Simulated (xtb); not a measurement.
xtb input (GFN2-xTB):

```bash
xtb mol.xyz --gfn 2 --sp --chrg 0 --uhf 2
```
mol.xyz:
```
12

C      0.00294306     1.39046446     0.00403829
C      1.20564233     0.69266801     0.00734657
C      1.20269927    -0.69779645     0.00330827
C     -0.00294306    -1.39046446    -0.00403829
C     -1.20564233    -0.69266801    -0.00734657
C     -1.20269927     0.69779645    -0.00330827
H      0.00523441     2.47302785     0.00718236
H      2.14431017     1.23195330     0.01306633
H      2.13907575    -1.24107455     0.00588397
H     -0.00523441    -2.47302785    -0.00718236
H     -2.14431017    -1.23195330    -0.01306633
H     -2.13907575     1.24107455    -0.00588397
```

End of the output:

```
     9   1 H    0.999 --     3 C    0.972
    10   1 H    0.999 --     4 C    0.972
    11   1 H    0.999 --     5 C    0.972
    12   1 H    0.999 --     6 C    0.972
 ---------------------------------------------------------------------------

Topologies differ in total number of bonds
Writing topology from bond orders to xtbtopo.mol

molecular dipole:
                 x           y           z       tot (Debye)
 q only:        0.000      -0.000      -0.000
   full:        0.000      -0.000       0.000       0.000
molecular quadrupole (traceless):
                xx          xy          yy          xz          yz          zz
 q only:        0.640      -0.000       0.640       0.009       0.006      -1.280
  q+dip:        2.412      -0.000       2.412       0.032       0.021      -4.825
   full:        1.162      -0.000       1.162       0.015       0.010      -2.324

           -------------------------------------------------
          | TOTAL ENERGY              -15.702760130028 Eh   |
          | GRADIENT NORM               0.073557070544 Eh/α |
          | HOMO-LUMO GAP               0.000002698510 eV   |
Note: The following floating-point exceptions are signalling: IEEE_UNDERFLOW_FLAG IEEE_DENORMAL
normal termination of xtb
           -------------------------------------------------

------------------------------------------------------------------------
------------------------------------------------------------------------
 total:
 SCF:
```
